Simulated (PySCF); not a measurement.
C3H6Cl, charge -1, singlet, at the geometry of the source list. Base run: HF/6-31G run with PySCF.

PySCF was given this input:
```python
from pyscf import gto, scf

mol = gto.M(
    atom='''
C     0.049790   -0.684144    0.000000
C     1.522748   -0.286968    0.000000
C    -0.842839    0.541121    0.000000
H    -0.179108   -1.293917    0.879201
H    -0.179108   -1.293917   -0.879201
Cl   -2.575649    0.097943    0.000000
H     1.772043    0.305904   -0.884730
H     1.772043    0.305904    0.884730
H    -0.669958    1.154036    0.886460
H    -0.669958    1.154036   -0.886460
''',
    basis='6-31g',
    charge=-1,
    spin=0,
    verbose=4,
    symmetry=True,
)

mf = scf.RHF(mol)
mf.kernel()
mf.analyze()
```

Each row names what was changed in the base input (with any setting that the change needs).

| change | ΔE vs base (eV) | point group used | SCF cycles |
|---|---|---|---|
| base | 0.00 | Cs | 10 |
| irrep_nelec = A':30 A":12 | 15.58 | Cs | 13 |
| irrep_nelec = A':34 A":8 | 20.72 | Cs | 17 |
| symmetry = off | 0.00 | C1 | 10 |
